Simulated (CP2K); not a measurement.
**Pade/DZVP-MOLOPT-GTH (core potential, electric field (0, 0, -0.01) a.u., ngrids 4) run of C2H3F (SMILES C=CF)**

What is the energy difference between two shapes of C2H3F at Pade/DZVP-MOLOPT-GTH (core potential, electric field (0, 0, -0.01) a.u., ngrids 4)? 

Program for the calculation: CP2K 2026.2.

2 further runs of the same task are left out: 2 set aside as unsound or not needed. Runs told in other sessions of the task aren't counted.

### 1 The molecule

C2H3F has 6 atoms, charge 0, and is taken as a singlet. SMILES: `C=CF`. The coordinates come from a PBE0-D4/def2-TZVP relaxation.

Bond lengths: C1–C2 1.316 Å, C2–F3 1.336 Å, C1–H4 1.082 Å, C1–H5 1.081 Å, C2–H6 1.084 Å. Angles: C1–C2–F3 122.3°, C1–C2–H6 125.7°, F3–C2–H6 112.0°, C2–C1–H4 121.6°, C2–C1–H5 119.2°, H4–C1–H5 119.2°.

### 2 Energy and forces at Pade/DZVP-MOLOPT-GTH (core potential, electric field (0, 0, -0.01) a.u., ngrids 4)

run.py

```python
import numpy as np
from ase import Atoms
from ase.calculators.cp2k import CP2K

atoms = Atoms(['C', 'C', 'F', 'H', 'H', 'H'],
              positions=[(-0.536200, 0.076400, -0.442800),
                         (0.490000, -0.016300, 0.376600),
                         (0.966200, -1.192400, 0.795500),
                         (-1.043900, -0.803300, -0.816600),
                         (-0.880200, 1.054100, -0.749700),
                         (1.046100, 0.817400, 0.790700)])
atoms.set_cell([9.2, 9.2, 9.2])
atoms.center()
inp = """
&FORCE_EVAL
  METHOD QUICKSTEP
  &DFT
    BASIS_SET_FILE_NAME BASIS_MOLOPT
    POTENTIAL_FILE_NAME GTH_POTENTIALS
    &QS
      METHOD GPW
      EPS_DEFAULT 1.0E-10
    &END QS
    &MGRID
      CUTOFF 400
      REL_CUTOFF 50
      NGRIDS 4
    &END MGRID
    &POISSON
      PERIODIC NONE
      POISSON_SOLVER WAVELET
    &END POISSON
    &SCF
      SCF_GUESS ATOMIC
      EPS_SCF 1.0E-06
      MAX_SCF 40
      &OT
        MINIMIZER DIIS
        PRECONDITIONER FULL_SINGLE_INVERSE
      &END OT
      &OUTER_SCF
        EPS_SCF 1.0E-06
        MAX_SCF 8
      &END OUTER_SCF
    &END SCF
    &XC
      &XC_FUNCTIONAL
        &PADE
        &END PADE
      &END XC_FUNCTIONAL
    &END XC
    &EXTERNAL_POTENTIAL
      FUNCTION A*(Z-B)
      PARAMETERS A B
      VALUES 0.01 4.6
      UNITS hartree*bohr^-1 angstrom
    &END EXTERNAL_POTENTIAL
    &PRINT
      &MOMENTS
        PERIODIC F
        REFERENCE COM
        MAX_MOMENT 1
      &END MOMENTS
      &MO_CUBES
        NLUMO 5
        NHOMO -1
        WRITE_CUBE F
      &END MO_CUBES
      &HIRSHFELD OFF
      &END HIRSHFELD
    &END PRINT
  &END DFT
  &SUBSYS
    &KIND C
      BASIS_SET DZVP-MOLOPT-GTH-q4
      POTENTIAL GTH-PADE-q4
    &END KIND
    &KIND F
      BASIS_SET DZVP-MOLOPT-GTH-q7
      POTENTIAL GTH-PADE-q7
    &END KIND
    &KIND H
      BASIS_SET DZVP-MOLOPT-GTH-q1
      POTENTIAL GTH-PADE-q1
    &END KIND
  &END SUBSYS
&END FORCE_EVAL
"""
calc = CP2K(command="cp2k.psmp -s", label="gas", inp=inp, basis_set=None, basis_set_file=None, potential_file=None, pseudo_potential=None, xc=None, cutoff=None, max_scf=None, charge=None, uks=False,
            force_eval_method=None, print_level="LOW", poisson_solver=None, stress_tensor=False)
atoms.calc = calc
e = atoms.get_potential_energy()
f = atoms.get_forces()
print(f"energy = {e:.6f} eV")
print("forces (eV/angstrom):")
for s, v in zip(atoms.get_chemical_symbols(), f):
    print(f"{s:2s} {v[0]:10.5f} {v[1]:10.5f} {v[2]:10.5f}")
```

On the command line:

```
OMP_NUM_THREADS=1 python run.py
```

What it wrote:

```text
energy = -1015.361912 eV
forces (eV/angstrom):
C     0.28741   -0.03418    0.37687
C    -0.48840    0.14598   -0.35698
F     0.21622   -0.41927    0.22739
H    -0.11349   -0.23743   -0.17244
H    -0.08130    0.26641   -0.14568
H     0.21086    0.25605    0.07581
```

gas.out:

```text
CP2K| version string:                                       CP2K version 2026.2
 CP2K| Input file name                                                   gas.inp

 GLOBAL| Basis set file name                                        BASIS_MOLOPT
 GLOBAL| Potential file name                                      GTH_POTENTIALS
 GLOBAL| Coordinate file name                                      __STD_INPUT__
 GLOBAL| Method name                                                        CP2K
 GLOBAL| Project name                                                        gas
 GLOBAL| Run type                                                   ENERGY_FORCE
 GLOBAL| FFT library                                                       FFTW3
 GLOBAL| Diagonalization library                                       ScaLAPACK
 GLOBAL| Global print level                                                  LOW
 GLOBAL| Total number of message passing processes                             1
 GLOBAL| Number of threads for this process                                    1
 GLOBAL| CPU model name                                                  UNKNOWN

 GENERATE|  Preliminary Number of Bonds generated:                             0
 GENERATE|  Achieved consistency in connectivity generation.

 TOTAL NUMBERS AND MAXIMUM NUMBERS

[... 55 lines left out ...]
  Step     Update method      Time    Convergence         Total energy    Change
[... 17 lines left out ...]
  Hartree energy:                                              37.44414112393385
[... 2 lines left out ...]
  Total energy:                                               -37.31386423950125
[... 15 lines left out ...]
  Step     Update method      Time    Convergence         Total energy    Change
[... 18 lines left out ...]
  Core Hamiltonian energy:                                     27.58599625299882
[... 1 line left out ...]
  Exchange-correlation energy:                                 -8.97644513422227
[... 3 lines left out ...]
  outer SCF iter =    2 RMS gradient =   0.59E-06 energy =        -37.3138653133
[... 6 lines left out ...]
  Dipoles are based on the traditional operator.
[... 13 lines left out ...]
 OT| Eigensolver reached convergence in 49 iterations
[... 31 lines left out ...]
 -------------------------------------------------------------------------------
```

Wall time 70 s (1 thread of Arm Neoverse N1, shared host); peak memory 0.66 GiB.

### 3 The distorted shape

calc.py

```python
import numpy as np
from ase import Atoms
from ase.calculators.cp2k import CP2K

atoms = Atoms(['C', 'C', 'F', 'H', 'H', 'H'],
              positions=[(-0.638310, 0.108154, -0.372782),
                         (0.494006, -0.009483, 0.430956),
                         (0.863218, -1.190865, 0.759706),
                         (-1.039240, -0.827046, -0.810426),
                         (-0.874845, 0.985440, -0.819540),
                         (1.047388, 0.744650, 0.939581)])
atoms.set_cell([9.2, 9.2, 9.2])
atoms.center()
template = """
&FORCE_EVAL
   METHOD QUICKSTEP
   &DFT
      BASIS_SET_FILE_NAME BASIS_MOLOPT
      POTENTIAL_FILE_NAME GTH_POTENTIALS
      &QS
         METHOD GPW
         EPS_DEFAULT 1.0E-10
      &END QS
      &MGRID
         CUTOFF 400
         REL_CUTOFF 50
         NGRIDS 4
      &END MGRID
      &POISSON
         PERIODIC NONE
         POISSON_SOLVER WAVELET
      &END POISSON
      &SCF
         SCF_GUESS ATOMIC
         EPS_SCF 1.0E-06
         MAX_SCF 40
         &OT
            MINIMIZER DIIS
            PRECONDITIONER FULL_SINGLE_INVERSE
         &END OT
         &OUTER_SCF
            EPS_SCF 1.0E-06
            MAX_SCF 8
         &END OUTER_SCF
      &END SCF
      &XC
         &XC_FUNCTIONAL
            &PADE
            &END PADE
         &END XC_FUNCTIONAL
      &END XC
      &EXTERNAL_POTENTIAL
         FUNCTION A*(Z-B)
         PARAMETERS A B
         VALUES 0.01 4.6
         UNITS hartree*bohr^-1 angstrom
      &END EXTERNAL_POTENTIAL
      &PRINT
         &MOMENTS
            PERIODIC F
            REFERENCE COM
            MAX_MOMENT 1
         &END MOMENTS
         &MO_CUBES
            NLUMO 5
            NHOMO -1
            WRITE_CUBE F
         &END MO_CUBES
         &HIRSHFELD OFF
         &END HIRSHFELD
      &END PRINT
   &END DFT
   &SUBSYS
      &KIND C
         BASIS_SET DZVP-MOLOPT-GTH-q4
         POTENTIAL GTH-PADE-q4
      &END KIND
      &KIND F
         BASIS_SET DZVP-MOLOPT-GTH-q7
         POTENTIAL GTH-PADE-q7
      &END KIND
      &KIND H
         BASIS_SET DZVP-MOLOPT-GTH-q1
         POTENTIAL GTH-PADE-q1
      &END KIND
   &END SUBSYS
&END FORCE_EVAL
"""
calc = CP2K(command="cp2k.psmp -s", label="molecule", inp=template, basis_set=None, basis_set_file=None, potential_file=None, pseudo_potential=None, xc=None, cutoff=None, max_scf=None, charge=None, uks=False,
            force_eval_method=None, print_level="LOW", poisson_solver=None, stress_tensor=False)
atoms.calc = calc
e = atoms.get_potential_energy()
f = atoms.get_forces()
print(f"energy = {e:.6f} eV")
print("forces (eV/angstrom):")
for s, v in zip(atoms.get_chemical_symbols(), f):
    print(f"{s:2s} {v[0]:10.5f} {v[1]:10.5f} {v[2]:10.5f}")
```

On the command line:

```
OMP_NUM_THREADS=1 python calc.py
```

What it wrote:

```text
energy = -1014.869026 eV
forces (eV/angstrom):
C     3.98424   -3.12976    2.56155
C    -4.86001    1.49562   -3.01601
F     1.14153   -2.75103    1.02363
H     0.08497    0.41305    0.32396
H    -0.99464    3.00694   -1.12379
H     0.52963    1.02783    0.15594
```

molecule.out:

```text
CP2K| version string:                                       CP2K version 2026.2
 CP2K| Input file name                                              molecule.inp

 GLOBAL| Basis set file name                                        BASIS_MOLOPT
 GLOBAL| Potential file name                                      GTH_POTENTIALS
 GLOBAL| Coordinate file name                                      __STD_INPUT__
 GLOBAL| Method name                                                        CP2K
 GLOBAL| Project name                                                   molecule
 GLOBAL| Run type                                                   ENERGY_FORCE
 GLOBAL| FFT library                                                       FFTW3
 GLOBAL| Diagonalization library                                       ScaLAPACK
 GLOBAL| Global print level                                                  LOW
 GLOBAL| Total number of message passing processes                             1
 GLOBAL| Number of threads for this process                                    1
 GLOBAL| CPU model name                                                  UNKNOWN

 GENERATE|  Preliminary Number of Bonds generated:                             0
 GENERATE|  Achieved consistency in connectivity generation.

 TOTAL NUMBERS AND MAXIMUM NUMBERS

[... 55 lines left out ...]
  Step     Update method      Time    Convergence         Total energy    Change
[... 17 lines left out ...]
  Hartree energy:                                              37.41982734727124
[... 2 lines left out ...]
  Total energy:                                               -37.29575115743437
[... 15 lines left out ...]
  Step     Update method      Time    Convergence         Total energy    Change
[... 18 lines left out ...]
  Core Hamiltonian energy:                                     27.63824288321055
[... 1 line left out ...]
  Exchange-correlation energy:                                 -8.98694914184256
[... 3 lines left out ...]
  outer SCF iter =    2 RMS gradient =   0.49E-06 energy =        -37.2957520708
[... 6 lines left out ...]
  Dipoles are based on the traditional operator.
[... 13 lines left out ...]
 OT| Eigensolver reached convergence in 53 iterations
[... 31 lines left out ...]
 -------------------------------------------------------------------------------
```

It took 70 s on 1 thread of Arm Neoverse N1, shared host; peak memory 0.66 GiB.

### 4 Outcome

Level: Pade/DZVP-MOLOPT-GTH (core potential, electric field (0, 0, -0.01) a.u., ngrids 4).

| quantity | value |
| --- | --- |
| first shape: total energy | -37.31387 Eh |
| first shape: dipole moment | 1.69 D |
| first shape: HOMO–LUMO gap | 5.82 eV |
| distorted shape: total energy | -37.29575 Eh |
| distorted shape: dipole moment | 1.23 D |
| distorted shape: HOMO–LUMO gap | 4.97 eV |
| energy change with the atoms displaced | 0.493 eV |

What this shows: With the atoms displaced the energy rises by 0.49 eV (47.6 kJ/mol). The first shape isn't relaxed at this level, so the change isn't measured from a minimum.
